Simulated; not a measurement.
Consider the atomization: `COC(N)(F)F` → 2 C• + 2 F• + 5 H• + N• + O•.

Program: an electronic-structure code. Geometries: PBE0-D4/def2-TZVP. ΔE: electronic, gas phase. CCSD(T)/CBS is the MP2 limit (def2-TZVPP, def2-QZVPP) plus CCSD(T) − MP2 in def2-TZVPP, frozen cores. This one scheme is used for every species, atoms too. DFT in def2-TZVPP. Open shells (•) are unrestricted, without spin–orbit coupling. Spin–orbit coupling would lower the free atoms: a little for C, F, O. Each species was taken in one conformer, which may not be the lowest.

```
         level  ΔE (eV)
       ωB97X-V    44.16
MP2/def2-TZVPP    43.84
```

**Question.** What does CCSD(T)/CBS give? (An estimate is asked.)

**Answer.** The program gave: +43.93 eV. The listed levels differ from it by 0.23, -0.09 eV.

Largest T1 diagnostic among the species: 0.011.

In def2-TZVPP, CCSD(T) changes the Hartree–Fock value by +12.76 eV (the triples alone add +0.81 eV) and MP2 changes it by +13.95 eV; breaking electron pairs costs correlation energy, which Hartree–Fock lacks. From PBE to PBE0 (25 % exact exchange), in def2-TZVPP and without D4, ΔE moves by −1.36 eV: exact exchange takes away binding that semilocal exchange gives to molecules. The D4 term adds +0.29 eV with B3LYP and +0.15 eV with PBE0; it sums over pairs of atoms, weighted by their polarisabilities, and B3LYP, whose exchange is more repulsive, gets the larger term.

B3LYP here is the variant with VWN-RPA as its local correlation; programs differ in this.

For atomizations the MP2-based limit and the directly extrapolated one differ by several kJ/mol either way, and by 10 to 25 for some Ge, Se and Sn compounds, so smaller differences from it don't rank the levels.

Wall times of runs on species here (11 atoms): PBE0-D4/def2-TZVPP single point, 2.9 s; wB97X-V/def2-TZVPP single point, 7 s; PBE0-D4/def2-TZVP relaxation, 26 s; MP2/def2-QZVPP single point, 28 s; CCSD(T)/def2-TZVPP single point, 2.9 min. They ran on 4 threads of Intel Xeon Platinum 8259CL. The hosts were shared with other jobs. The program was a development build.
